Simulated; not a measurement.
Rock-salt MgSe, treated with LDA (PAW).

Run with plane-wave cutoff 520 eV, 12×12×12 k mesh, perturbation theory, force constants from a 4×4×4 q mesh, scalar-relativistic PAW data made under PBE.

Q: Estimate the TO(Γ) frequency, zone-centre LO phonon frequency and zero-point energy that the calculation returns.

A: 
* **TO(Γ) frequency**: 196 cm⁻¹
* **zone-centre LO phonon frequency**: 312 cm⁻¹
* **zero-point energy**: 0.032 eV/atom
